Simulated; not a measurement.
in.yaml

```yaml
crystal:
  periodic: [false, false, false]
  atoms:
    - {symbol: F, position_ang: [0.111276, -1.263220, 1.593132]}
    - {symbol: Ge, position_ang: [-0.053598, 0.444695, 1.118153]}
    - {symbol: Ge, position_ang: [0.023022, -0.133556, -1.510094]}
    - {symbol: H, position_ang: [0.106131, 1.387038, -1.782221]}
basis:
  gaussian: {orbitals: cc-pVDZ}
magnetization: {spin_polarized: true, initial_magnetization: 0}
correlation: {method: ccsd, electrons: outside_noble_gas, diis_vectors: 12}
scf: {lower_state_search: off}
output: {forces: true}
```

```sh
$ dft run in.yaml --threads 1 --pin off --events-out ev --progress --plain --max-ram 2393MiB
```

Log:

```
these checks for a lower state are left out or cut short: starts, cluster_reference, orbital_swaps, neighbouring_geometries, increment
831 factors; integrals over basis functions are off by at most 1.2e-3 eV
mean field evaluation 1: about -115664.6150 eV, gradient 2.0e1 eV
mean field evaluation 2: about -115664.6211 eV, gradient 2.0e1 eV
mean field evaluation 4: about -115666.3519 eV, gradient 1.2e0 eV
mean field evaluation 8: about -115666.3798 eV, gradient 1.2e-2 eV
mean field evaluation 16: about -115666.3927 eV, gradient 2.3e-1 eV
mean field -115666.79589600 eV, -4250.6763474079 hartree, gradient 9.9e-7 eV, S^2 0.992239; 2 other end points of the search recorded, 0 dependent functions left out
29 core orbitals not correlated: weight in the atoms' cores, before any rotation towards them, 0.968 or more for the frozen orbitals, at most 0.034 for the correlated occupied ones
reference -115666.79589600 eV, -4250.6763474079 hartree; 8, 8 occupied and 36, 36 virtual orbitals, 831 factors
second order -8.63472519 eV of doubles, -0.00000000 eV of singles
cycle   1  -9.04425837 eV  change   -4.1e-1 eV  update   1.1e-1
cycle   2  -9.39503028 eV  change   -3.5e-1 eV  update   4.9e-2
cycle   3  -9.56025892 eV  change   -1.7e-1 eV  update   3.5e-2
cycle   4  -9.57018773 eV  change   -9.9e-3 eV  update   1.7e-2
cycle   5  -9.57589437 eV  change   -5.7e-3 eV  update   1.2e-2
...
cycle  23  -9.59840578 eV  change   -1.3e-5 eV  update   1.8e-5
cycle  24  -9.59840890 eV  change   -3.1e-6 eV  update   1.1e-5
cycle  25  -9.59840524 eV  change    3.7e-6 eV  update   6.4e-6
cycle  26  -9.59840117 eV  change    4.1e-6 eV  update   4.0e-6
cycle  27  -9.59839991 eV  change    1.3e-6 eV  update   2.7e-6
cycle  28  -9.59839947 eV  change    4.4e-7 eV  update   1.6e-6
cycle  29  -9.59839917 eV  change    3.0e-7 eV  update   9.2e-7
cycle  30  -9.59839891 eV  change    2.5e-7 eV  update   4.9e-7
cycle  31  -9.59839877 eV  change    1.5e-7 eV  update   2.7e-7
cycle  32  -9.59839882 eV  change   -5.2e-8 eV  update   1.6e-7
the calculation of the forces begins
Total energy: -115676.39429482 eV, -4251.0290820584 hartree
Atom 0 at     0.111276    -1.263220     1.593132 Å, force    -0.000598     0.014508     0.233455 eV/Å
Atom 1 at    -0.053598     0.444695     1.118153 Å, force     0.017177    -0.325525    -0.459936 eV/Å
Atom 2 at     0.023022    -0.133556    -1.510094 Å, force    -0.073445    -0.541554     0.563753 eV/Å
Atom 3 at     0.106131     1.387038    -1.782221 Å, force     0.056866     0.852570    -0.337272 eV/Å
Dipole moment:    -0.036875     0.381142    -0.060372 e Å
Checks for a lower state left out: starts, cluster_reference, orbital_swaps, neighbouring_geometries, increment
```

Forces (eV/Å):
```
F   -0.001  0.015  0.233
Ge   0.017 -0.326 -0.460
Ge  -0.073 -0.542  0.564
H    0.057  0.853 -0.337
```

The T1 diagnostic is 0.051.

Ran on 1 thread of Arm Neoverse V2, shared host: 20 s wall, 0.22 GiB peak host memory.
